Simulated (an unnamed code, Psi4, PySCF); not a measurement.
Noncovalent pair: C2H4 (SMILES C=C) (first 6 atoms) with C2H2 (SMILES C#C); geometry from B3LYP-D3(BJ)/def2-TZVP, rigid monomers moved along the line of their centres of mass till C2···H9 is 2.51 Å.
(charge 0, multiplicity 1):
```xyz
10

C     -0.388    -0.564    -0.419
C      0.343     0.541    -0.433
H      0.066    -1.548    -0.423
H     -1.471    -0.531    -0.406
H     -0.111     1.525    -0.432
H      1.426     0.508    -0.449
C      0.022     0.011     3.064
C      0.037     0.019     4.261
H      0.010     0.002     1.999
H      0.050     0.028     5.324
```

Interaction energies are E(AB) − E(A) − E(B) at the monomers' geometry in the complex; basis-set methods are counterpoise corrected.

Frozen-core correlation. CBS(a, b) extrapolates the correlation energy as X⁻³ and adds the Hartree–Fock energy of set b.

Codes used: unnamed code; Psi4 for SAPT; PySCF for the dispersion terms. Each number belongs to the level named beside it.

```
level                                                     interaction energy (kcal/mol)
--------------------------------------------------------  -----------------------------
PBE-D3(BJ)/def2-TZVPPD                                                            -1.48
r2SCAN/def2-TZVPPD                                                                -0.71
B3LYP-D4/def2-TZVPPD                                                              -1.05
PBE0/def2-TZVPPD                                                                  -0.60
MP2/aug-cc-pVTZ                                                                   -1.10
CCSD/aug-cc-pVDZ                                                                  -0.16
CCSD(T)/aug-cc-pVDZ                                                               -0.43
MP2/CBS(aug-cc-pVDZ, aug-cc-pVTZ) + ΔCCSD(T)/aug-cc-pVDZ                            [?]
SAPT0/jun-cc-pV(D+d)Z                                                             -0.67
```

**Question.** Fill in the missing entries.

**Answer.** 
- MP2/CBS(aug-cc-pVDZ, aug-cc-pVTZ) + ΔCCSD(T)/aug-cc-pVDZ, interaction energy (kcal/mol): -0.98
